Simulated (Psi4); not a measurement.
# B3LYP/6-31G(d) (spherical functions) run of C5H10 (1-pentene), part 2 of 2

Psi4 1.11. The steps go on from the part before.

### Step 3. The distorted shape, same level

input.dat

```
memory 1600 mb

molecule {
  0 1
  C
  C 1 R2
  C 2 R3 1 A3
  C 3 R4 2 A4 1 D4
  C 4 R5 3 A5 2 D5
  H 1 R6 2 A6 3 D6
  H 1 R7 6 A7 2 D7
  H 2 R8 3 A8 4 D8
  H 3 R9 2 A9 8 D9
  H 3 R10 9 A10 2 D10
  H 4 R11 5 A11 3 D11
  H 4 R12 11 A12 3 D12
  H 5 R13 4 A13 11 D13
  H 5 R14 13 A14 4 D14
  H 5 R15 14 A15 13 D15

  R2 = 1.5244
  R3 = 1.492027
  A3 = 125.47716
  R4 = 1.52928
  A4 = 113.01307
  D4 = -119.82719
  R5 = 1.518528
  A5 = 113.18954
  D5 = 65.65208
  R6 = 1.083901
  A6 = 121.70445
  D6 = 179.91872
  R7 = 1.086003
  A7 = 116.9802
  D7 = -179.72956
  R8 = 1.089913
  A8 = 115.7113
  D8 = 59.5236
  R9 = 1.096745
  A9 = 108.88402
  D9 = -61.27557
  R10 = 1.095479
  A10 = 106.79334
  D10 = 118.23542
  R11 = 1.094605
  A11 = 109.73623
  D11 = -121.66922
  R12 = 1.096119
  A12 = 106.13756
  D12 = -117.16711
  R13 = 1.093913
  A13 = 110.92142
  D13 = -61.46489
  R14 = 1.092458
  A14 = 107.38149
  D14 = 121.77006
  R15 = 1.092318
  A15 = 108.00929
  D15 = -115.95771
  symmetry c1
  no_reorient
  no_com
}

set globals {
  basis 6-31G*
  reference rks
  puream true
  e_convergence 1e-09
  d_convergence 1e-08
  scf_type pk
  dft_radial_points 99
  dft_spherical_points 590
}

result, w = gradient("b3lyp", return_wfn=True)
oeprop(w, "DIPOLE", "MAYER_INDICES", "QUADRUPOLE", title="B3LYP")
```

Run with:

```bash
psi4 -i input.dat -o output.dat -n 1
```

output.dat:

```text
Psi4 1.11 release

gradient() will perform analytic gradient computation.

   => Loading Basis Set <=

    Name: 6-31G*
    Role: ORBITAL
    Keyword: BASIS

         ---------------------------------------------------------
                                   SCF
                              RKS Reference
                        1 Threads,   1525 MiB Core
         ---------------------------------------------------------

  ==> Geometry <==

    Molecular point group: c1
    Full point group: C1

    Geometry (in Angstrom), charge = 0, multiplicity = 1:

       Center              X                  Y                   Z               Mass
    ------------   -----------------  -----------------  -----------------  -----------------
         C            0.785375244275     0.817659912885    -1.970883800613    12.000000000000
         C            0.785375244275     0.817659912885    -0.446483800613    12.000000000000
         C            0.785375244275    -0.397367710668     0.419456406752    12.000000000000
         C           -0.435736153082    -0.477904995641     1.336570368794    12.000000000000
         C           -1.740893254078    -0.653404789653     0.580467167633    12.000000000000
         H            0.784067078292     1.739809758490    -2.540514671224     1.007825032230
[... 7 lines of this table left out ...]
         H           -1.911963759635     0.174045517373    -0.112010523918     1.007825032230
         H           -2.592073643434    -0.703902206057     1.263182751780     1.007825032230

  Running in c1 symmetry.

  Rotational constants: A =      0.29239  B =      0.09633  C =      0.08189 [cm^-1]
  Rotational constants: A =   8765.72490  B =   2887.95788  C =   2454.97507 [MHz]
  Nuclear repulsion =  170.407525731196586

  Charge       = 0
  Multiplicity = 1
  Electrons    = 40
  Nalpha       = 20
  Nbeta        = 20

  ==> Algorithm <==

  SCF Algorithm Type is PK.
  DIIS enabled.
  MOM disabled.
  Fractional occupation disabled.
  Guess Type is SAD.
  Energy threshold   = 1.00e-09
  Density threshold  = 1.00e-08
  Integral threshold = 1.00e-12

  ==> Primary Basis <==

  Basis Set: 6-31G*
    Blend: 6-31G*
    Number of shells: 50
    Number of basis functions: 90
    Number of Cartesian functions: 95
    Spherical Harmonics?: true
    Max angular momentum: 2

  ==> DFT Potential <==

   => LibXC <=

    Version 7.1.2

   => Composite Functional: B3LYP <=

    B3LYP Hyb-GGA Exchange-Correlation Functional

    Deriv               =              1
    GGA                 =           TRUE
    Meta                =          FALSE

    Exchange Hybrid     =           TRUE
    MP2 Hybrid          =          FALSE

   => Exchange Functionals <=

    0.0800   Slater exchange
    0.7200         Becke 88

   => Exact (HF) Exchange <=

    0.2000               HF

   => Correlation Functionals <=

    0.1900   Vosko, Wilk & Nusair (VWN5_RPA)
    0.8100   Lee, Yang & Parr

   => LibXC Density Thresholds  <==

    XC_HYB_GGA_XC_B3LYP:  1.00E-15

   => Molecular Quadrature <=

    Radial Scheme          =       TREUTLER
    Pruning Scheme         =           NONE
    Nuclear Scheme         =       TREUTLER

    Blocking Scheme        =         OCTREE
    BS radius alpha        =              1
    Pruning alpha          =              1
    Radial Points          =             99
    Spherical Points       =            590
    Total Points           =         814560
    Total Blocks           =           5631
    Max Points             =            256
    Max Functions          =             89
    Weights Tolerance      =       1.00E-15

  ==> Integral Setup <==

  Using in-core PK algorithm.
   Calculation information:
      Number of atoms:                  15
      Number of AO shells:              50
      Number of primitives:            115
      Number of atomic orbitals:        95
      Number of basis functions:        90

      Integral cutoff                 1.00e-12
      Number of threads:                 1

  Performing in-core PK
  Using 16773120 doubles for integral storage.
  We computed 748077 shell quartets total.
  Whereas there are 813450 unique shell quartets.

  ==> DiskJK: Disk-Based J/K Matrices <==

    J tasked:                  Yes
    K tasked:                  Yes
    wK tasked:                  No
    Memory [MiB]:              500
    Schwarz Cutoff:          1E-12

  Cached 33.3% of DFT collocation blocks in 0.573 [GiB].

  Minimum eigenvalue in the overlap matrix is 5.2653505708E-03.
  Reciprocal condition number of the overlap matrix is 9.6896539073E-04.
    Using symmetric orthogonalization.

  ==> Pre-Iterations <==

  SCF Guess: Superposition of Atomic Densities via on-the-fly atomic UHF (no occupation information).

   -------------------------
    Irrep   Nso     Nmo
   -------------------------
     A         90      90
   -------------------------
    Total      90      90
   -------------------------

  ==> Iterations <==

                        Total Energy        Delta E     RMS |[F,P]|

   @RKS iter SAD:  -195.53415282377267   -1.95534e+02   0.00000e+00
   @RKS iter   1:  -196.10758644900545   -5.73434e-01   9.25743e-03 ADIIS/DIIS
   @RKS iter   2:  -195.98427109366753    1.23315e-01   1.06024e-02 ADIIS/DIIS
   @RKS iter   3:  -196.49302530049698   -5.08754e-01   1.34079e-03 ADIIS/DIIS
   @RKS iter   4:  -196.49655503989442   -3.52974e-03   1.02023e-03 ADIIS/DIIS
   @RKS iter   5:  -196.50116762780837   -4.61259e-03   1.86198e-04 ADIIS/DIIS
   @RKS iter   6:  -196.50130945233326   -1.41825e-04   4.56370e-05 DIIS
   @RKS iter   7:  -196.50131814889303   -8.69656e-06   6.34663e-06 DIIS
   @RKS iter   8:  -196.50131832411347   -1.75220e-07   1.68246e-06 DIIS
   @RKS iter   9:  -196.50131833493217   -1.08187e-08   5.34605e-07 DIIS
   @RKS iter  10:  -196.50131833620785   -1.27568e-09   4.30559e-08 DIIS
   @RKS iter  11:  -196.50131833621563   -7.78755e-12   1.72018e-08 DIIS
   @RKS iter  12:  -196.50131833621651   -8.81073e-13   4.81643e-09 DIIS
  Energy and wave function converged.

  ==> Post-Iterations <==

   Electrons on quadrature grid:
      Ntotal   =   39.9999962579 ; deviation = -3.742e-06

    Orbital Energies [Eh]
    ---------------------

    Doubly Occupied:

       1A    -10.201665     2A    -10.188320     3A    -10.177319
       4A    -10.173807     5A    -10.158826     6A     -0.799665
       7A     -0.726073     8A     -0.667311     9A     -0.596520
      10A     -0.552467    11A     -0.452215    12A     -0.448935
      13A     -0.432493    14A     -0.398304    15A     -0.378921
      16A     -0.357631    17A     -0.344264    18A     -0.329232
      19A     -0.327074    20A     -0.224067

    Virtual:

      21A     -0.010257    22A      0.103087    23A      0.125831
      24A      0.133159    25A      0.149710    26A      0.156811
      27A      0.173436    28A      0.178530    29A      0.184881
      30A      0.195179    31A      0.198881    32A      0.235681
      33A      0.250100    34A      0.303082    35A      0.330420
      36A      0.493354    37A      0.515175    38A      0.528851
[... 15 lines of this table left out ...]
      84A      2.385564    85A      2.446411    86A      2.470598
      87A      2.590099    88A      2.673554    89A      2.692381
      90A      2.782798

    Final Occupation by Irrep:
              A
    DOCC [    20 ]
    NA   [    20 ]
    NB   [    20 ]

  @RKS Final Energy:  -196.50131833621651

   => Energetics <=

    Nuclear Repulsion Energy =            170.4075257311965856
    One-Electron Energy =                -600.0194529757840201
    Two-Electron Energy =                 258.0381369672558094
    DFT Exchange-Correlation Energy =     -24.9275280588848958
    Empirical Dispersion Energy =           0.0000000000000000
    VV10 Nonlocal Energy =                  0.0000000000000000
    Total Energy =                       -196.5013183362165137

Computation Completed

Properties will be evaluated at   0.000000,   0.000000,   0.000000 [a0]

Properties computed using the SCF density matrix

 Multipole Moments:

 ------------------------------------------------------------------------------------
     Multipole            Electronic (a.u.)      Nuclear  (a.u.)        Total (a.u.)
 ------------------------------------------------------------------------------------

 L = 1.  Multiply by 2.5417464519 to convert [e a0] to [Debye]
 Dipole X            :          2.0058247           -2.0035898            0.0022350
 Dipole Y            :          1.1372602           -1.1903724           -0.0531123
 Dipole Z            :         -0.7336655            0.9027351            0.1690696
 Magnitude           :                                                    0.1772299

 ------------------------------------------------------------------------------------

	total time  =         18 seconds =       0.30 minutes

         ------------------------------------------------------------
                                   SCF GRAD
         ------------------------------------------------------------

  ==> Geometry <==

    Molecular point group: c1
    Full point group: C1

    Geometry (in Angstrom), charge = 0, multiplicity = 1:

       Center              X                  Y                   Z               Mass
    ------------   -----------------  -----------------  -----------------  -----------------
         C            0.785375244275     0.817659912885    -1.970883800613    12.000000000000
         C            0.785375244275     0.817659912885    -0.446483800613    12.000000000000
         C            0.785375244275    -0.397367710668     0.419456406752    12.000000000000
         C           -0.435736153082    -0.477904995641     1.336570368794    12.000000000000
         C           -1.740893254078    -0.653404789653     0.580467167633    12.000000000000
         H            0.784067078292     1.739809758490    -2.540514671224     1.007825032230
[... 7 lines of this table left out ...]
         H           -1.911963759635     0.174045517373    -0.112010523918     1.007825032230
         H           -2.592073643434    -0.703902206057     1.263182751780     1.007825032230

  Nuclear repulsion =  170.407525731196586

  ==> Basis Set <==

  Basis Set: 6-31G*
    Blend: 6-31G*
    Number of shells: 50
    Number of basis functions: 90
    Number of Cartesian functions: 95
    Spherical Harmonics?: true
    Max angular momentum: 2

  ==> DirectJKGrad: Integral-Direct SCF Gradients <==

    Gradient:                    1
    J tasked:                  Yes
    K tasked:                  Yes
    wK tasked:                  No
    Integrals threads:           1
    Schwarz Cutoff:          1E-12

  ==> DFT Potential <==

   => LibXC <=

    Version 7.1.2

   => Composite Functional: B3LYP <=

    B3LYP Hyb-GGA Exchange-Correlation Functional

    Deriv               =              1
    GGA                 =           TRUE
    Meta                =          FALSE

    Exchange Hybrid     =           TRUE
    MP2 Hybrid          =          FALSE

   => Exchange Functionals <=

    0.0800   Slater exchange
    0.7200         Becke 88

   => Exact (HF) Exchange <=

    0.2000               HF

   => Correlation Functionals <=

    0.1900   Vosko, Wilk & Nusair (VWN5_RPA)
    0.8100   Lee, Yang & Parr

   => LibXC Density Thresholds  <==

    XC_HYB_GGA_XC_B3LYP:  1.00E-15

   => Molecular Quadrature <=

    Radial Scheme          =       TREUTLER
    Pruning Scheme         =           NONE
    Nuclear Scheme         =       TREUTLER

    Blocking Scheme        =         OCTREE
    BS radius alpha        =              1
    Pruning alpha          =              1
    Radial Points          =             99
    Spherical Points       =            590
    Total Points           =         814560
    Total Blocks           =           5631
    Max Points             =            256
    Max Functions          =             89
    Weights Tolerance      =       1.00E-15

  -Total Gradient:
     Atom            X                  Y                   Z
    ------   -----------------  -----------------  -----------------
       1        0.000331967011     0.000418290742    -0.129702906113
       2       -0.001109495804    -0.002605768497     0.130996367808
       3       -0.003835748714     0.002351954112     0.007857081101
       4        0.001039487422    -0.000317824345    -0.005126828600
       5        0.004567062046     0.000205385839     0.001836310928
       6       -0.000067617823    -0.002588391266    -0.003457287151
[... 7 lines of this table left out ...]
      14        0.000277675301    -0.001343957550     0.001401458748
      15        0.002040777485     0.000312348378    -0.001534488435

	total time  =          5 seconds =       0.08 minutes

Properties will be evaluated at   0.000000,   0.000000,   0.000000 [a0]

Properties computed using the B3LYP density matrix

 Multipole Moments:

 ------------------------------------------------------------------------------------
     Multipole            Electronic (a.u.)      Nuclear  (a.u.)        Total (a.u.)
 ------------------------------------------------------------------------------------

 L = 1.  Multiply by 2.5417464519 to convert [e a0] to [Debye]
 Dipole X            :          2.0058247           -2.0035898            0.0022350
 Dipole Y            :          1.1372602           -1.1903724           -0.0531123
 Dipole Z            :         -0.7336655            0.9027351            0.1690696
 Magnitude           :                                                    0.1772299

 L = 2.  Multiply by 1.3450342976 to convert [e a0^2] to [Debye ang]
 Quadrupole XX       :       -202.9817229          176.8133470          -26.1683759
 Quadrupole XY       :        -68.7603949           68.6117170           -0.1486780
 Quadrupole XZ       :         92.7949565          -92.5511407            0.2438158
 Quadrupole YY       :       -116.0238515           92.2076991          -23.8161524
 Quadrupole YZ       :         92.4995604          -92.2463645            0.2531959
 Quadrupole ZZ       :       -244.7807132          220.9035250          -23.8771882
 Traceless XX        :        -15.0529604           13.5051566           -1.5478037
 Traceless YY        :         71.9049110          -71.1004912            0.8044198
 Traceless ZZ        :        -56.8519506           57.5953346            0.7433840

 ------------------------------------------------------------------------------------

  Mayer Bond Indices:

  Irrep: 1 Size: 15 x 15

                 1                   2                   3                   4                   5

    1     0.00000000000000     1.92799779632824     0.01713225251306     0.02251978385691     0.00457488731106
    2     1.92799779632824     0.00000000000000     1.04326686953954    -0.00738018067309     0.00029244926124
    3     0.01713225251306     1.04326686953954     0.00000000000000     0.99071865970021    -0.01071743936309
    4     0.02251978385691    -0.00738018067309     0.99071865970021     0.00000000000000     1.02778799698142
    5     0.00457488731106     0.00029244926124    -0.01071743936309     1.02778799698142     0.00000000000000
    6     0.93822862540346    -0.00002075612752     0.00576495125745     0.00093226774114     0.00006648856872
[... 7 lines of this table left out ...]
   14     0.00867404267754     0.01180916530558    -0.00054032002220    -0.00796956069072     0.94416711246336
   15     0.00022583135073     0.00114957013216     0.00653577359114    -0.00570109630909     0.95311618984019

                 6                   7                   8                   9                  10

    1     0.93822862540346     0.93692171499427    -0.00524607166598     0.02433266420989     0.00228760992451
    2    -0.00002075612752    -0.00104538725164     0.93061079535974    -0.01026792467670    -0.01171745101357
    3     0.00576495125745     0.00035355110834    -0.00889845746673     0.92565223512828     0.93783858192071
    4     0.00093226774114    -0.00000597280667     0.00018048824897    -0.00937887898136    -0.00941337698675
    5     0.00006648856872     0.00006093544720    -0.00001051650904     0.00632137849253     0.00042896145745
    6     0.00000000000000    -0.00732186305117     0.00035904877712     0.00090316107131     0.00035642922060
[... 7 lines of this table left out ...]
   14     0.00000955562560     0.00001637136772     0.00009382855338     0.00011335847639    -0.00005045433605
   15     0.00000891278611     0.00000891105744    -0.00003256515940     0.00218320100273     0.00024425305797

                11                  12                  13                  14                  15

    1     0.00535409470209     0.00033756112250     0.00045092814336     0.00867404267754     0.00022583135073
    2     0.00617149782354     0.00049194855551     0.00006506231372     0.01180916530558     0.00114957013216
    3    -0.00754477835982    -0.00982639986218     0.00048264629001    -0.00054032002220     0.00653577359114
    4     0.94223155259374     0.94322316979136    -0.00850847891956    -0.00796956069072    -0.00570109630909
    5    -0.01075497892630    -0.01100521969535     0.95328157942083     0.94416711246336     0.95311618984019
    6     0.00021523169999     0.00000622755970     0.00000508539904     0.00000955562560     0.00000891278611
[... 7 lines of this table left out ...]
   14     0.00895286742121    -0.00006334506935    -0.01163080019372     0.00000000000000    -0.01143175809664
   15    -0.00004605038006    -0.00004170448203    -0.01158572529017    -0.01143175809664     0.00000000000000

  Atomic Valences:

 #  #
 Irrep: 1
      1:    3.883791720871649
      2:    3.891423454876735
      3:    3.890218125974713
      4:    3.879236373546504
      5:    3.857609824750222
      6:    0.939513365931539
      7:    0.940845384133824
      8:    0.938095053295607
      9:    0.926425358502877
     10:    0.934979037237655
     11:    0.930739434221244
     12:    0.932041789601701
     13:    0.936297541595716
     14:    0.942150063482094
     15:    0.934633743101076

    Psi4 run time: 0:00:22.26
```

It took 23 s on 1 thread of AMD EPYC 9R45 (Zen 5), shared host; peak memory 0.99 GiB.

### Step 4. Results

The summary covers parts 1 to 2.

At B3LYP/6-31G* (spherical functions):

```
                                                         quantity          value
                                        first shape: total energy  -196.53036 Eh
                                       first shape: dipole moment         0.33 D
                                         first shape: HOMO energy       -6.81 eV
                                         first shape: LUMO energy        0.74 eV
                                       first shape: HOMO–LUMO gap        7.56 eV
                            first shape: largest force on an atom     0.405 eV/Å
                                    distorted shape: total energy  -196.50132 Eh
                                   distorted shape: dipole moment         0.45 D
                                     distorted shape: HOMO energy       -6.10 eV
                                     distorted shape: LUMO energy       -0.28 eV
                                   distorted shape: HOMO–LUMO gap        5.82 eV
                        distorted shape: largest force on an atom     6.738 eV/Å
energy change with the C1–C2 bond stretched from 1.326 to 1.524 Å       0.790 eV
```

**Reading.** With the C1–C2 bond stretched from 1.326 to 1.524 Å the energy rises by 0.79 eV (18.2 kcal/mol). The first shape isn't relaxed at this level, so the change isn't measured from a minimum. The largest force (first shape) is 0.40 eV/Å: the shape isn't a stationary point for this species at this level.
